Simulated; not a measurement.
## Nudged elastic band run: CH$_{5}$B

Input:

```yaml
crystal:
  periodic: [false, false, false]
  atoms:
    - { symbol: B, position_ang: [0.443332, -0.012932, 0.04247] }
    - { symbol: C, position_ang: [0.807959, -0.071473, 1.554899] }
    - { symbol: H, position_ang: [-0.007797, -0.381331, 2.226368] }
    - { symbol: H, position_ang: [1.731764, -0.621524, 1.792656] }
    - { symbol: H, position_ang: [1.01668, 0.994088, 1.80449] }
    - { symbol: H, position_ang: [1.301107, -0.087981, -0.807266] }
    - { symbol: H, position_ang: [-0.694546, 0.181153, -0.318315] }
basis:
  gaussian: { orbitals: def2-SVP }
hamiltonian:
  xc: b3lyp
neb:
  order_check: false
  images: 5
  f_tol: 0.05
  max_iterations: 60
  initial_path: linear
  final_atoms:
    - { symbol: B, position_ang: [-0.21883808, 0.04332282, -1.32135501] }
    - { symbol: C, position_ang: [1.17680066, -0.10693186, 1.63558553] }
    - { symbol: H, position_ang: [0.2727058, -0.60606876, 2.01234472] }
    - { symbol: H, position_ang: [2.05958379, -0.50084521, 2.15935529] }
    - { symbol: H, position_ang: [1.09926942, 0.97610649, 1.80659975] }
    - { symbol: H, position_ang: [1.29610423, -0.3062136, 0.55563269] }
    - { symbol: H, position_ang: [-1.08712681, 0.5006301, -0.55286097] }
```

Command:

```bash
$ dft run input.yaml --threads 1 --pin off --max-ram 2048MiB --backend cpu --events-out ev --progress --plain --runs-dir out
```

Output, in part (warnings, iteration lines, the closing report on the highest movable image, with atoms numbered from 0):

```
NEB end point (image 0): max|allowed force component| = 9.885e-3 eV/Å (the criterion of neb.relax_end_points is 1.000e-2)
NEB end point (image 6): max|allowed force component| = 6.978e-3 eV/Å (the criterion of neb.relax_end_points is 1.000e-2)
NEB iter   1: max|band force component| = 5.318e0 eV/Å  barrier→ = 5.1111 eV  barrier← = 1.2896 eV  Δτ_max = 0.2000 Å  (155 SCF iters)
NEB iter   2: max|band force component| = 1.984e0 eV/Å  barrier→ = 4.3019 eV  barrier← = 0.4804 eV  Δτ_max = 0.2000 Å  (128 SCF iters)
NEB iter   3: max|band force component| = 2.551e0 eV/Å  barrier→ = 4.2291 eV  barrier← = 0.4076 eV  Δτ_max = 0.1001 Å  (128 SCF iters)
NEB iter   4: max|band force component| = 6.454e-1 eV/Å  barrier→ = 4.1255 eV  barrier← = 0.3039 eV  Δτ_max = 0.0842 Å  (125 SCF iters)
NEB iter   5: max|band force component| = 4.631e-1 eV/Å  barrier→ = 4.0284 eV  barrier← = 0.2069 eV  CI = image 4  Δτ_max = 0.2000 Å  (116 SCF iters)
NEB iter   6: max|band force component| = 1.749e0 eV/Å  barrier→ = 4.2260 eV  barrier← = 0.4044 eV  CI = image 4  Δτ_max = 0.0579 Å  (127 SCF iters)
NEB iter   7: max|band force component| = 3.967e-1 eV/Å  barrier→ = 4.2180 eV  barrier← = 0.3965 eV  CI = image 4  Δτ_max = 0.0814 Å  (116 SCF iters)
NEB iter   8: max|band force component| = 1.628e-1 eV/Å  barrier→ = 4.2131 eV  barrier← = 0.3916 eV  CI = image 4  Δτ_max = 0.0494 Å  (117 SCF iters)
NEB iter   9: max|band force component| = 7.929e-2 eV/Å  barrier→ = 4.2143 eV  barrier← = 0.3928 eV  CI = image 4  Δτ_max = 0.0127 Å  (118 SCF iters)
NEB iter  10: max|band force component| = 3.412e-2 eV/Å  barrier→ = 4.2141 eV  barrier← = 0.3925 eV  CI = image 4  Δτ_max = 0.0000 Å  (215 SCF iters)
Total energy: -1788.94159818 eV, -65.7423911449 hartree
Atom 0 at     0.029180    -0.012988    -0.472068 Å, force    -0.011595     0.005380    -0.011677 eV/Å
Atom 1 at     1.019772    -0.060006     1.397626 Å, force     0.014505     0.010337     0.019887 eV/Å
Atom 2 at     0.251096    -0.582690     1.980847 Å, force    -0.002272    -0.001461    -0.006915 eV/Å
Atom 3 at     2.011674    -0.502761     1.573993 Å, force    -0.000098     0.001394     0.001821 eV/Å
Atom 4 at     1.032670     1.017507     1.606353 Å, force    -0.006282    -0.002130    -0.000076 eV/Å
Atom 5 at     1.126360    -0.403883     0.100497 Å, force     0.001200    -0.013248    -0.006417 eV/Å
Atom 6 at    -0.872253     0.544823     0.108055 Å, force     0.004542    -0.000272     0.003378 eV/Å
Dipole moment:     0.101856     0.073568     0.541787 e Å
```

The forces met the threshold. Neighbouring images differ by up to 2.3 eV, so the band resolves the path poorly. Another band between the same ends (5 images) ends at a top of the same energy, where a vibrational analysis finds 1 clearly imaginary mode. The orbitals stay closed-shell, which can raise the energy where a bond breaks towards radicals; this wasn't checked here.

Final band (atoms are numbered from 1 in the order of the input):

| image | path coordinate (Å) | energy (eV) | B1–C2 (Å) | B1–H6 (Å) | C2–H6 (Å) |
| --- | --- | --- | --- | --- | --- |
| 0 | 0.00 | 0.00 | 1.56 | 1.21 | 2.41 |
| 1 | 0.47 | 0.01 | 1.56 | 1.21 | 2.42 |
| 2 | 0.94 | 0.63 | 1.55 | 1.17 | 2.06 |
| 3 | 1.41 | 2.92 | 1.76 | 1.15 | 1.67 |
| 4 | 1.88 | 4.21 | 2.12 | 1.30 | 1.35 |
| 5 | 2.55 | 3.87 | 2.72 | 1.88 | 1.12 |
| 6 | 3.21 | 3.82 | 3.27 | 2.44 | 1.10 |

Run time: 58 s on 1 thread of Arm Neoverse V1, on a shared host, peak memory 0.094 GiB.
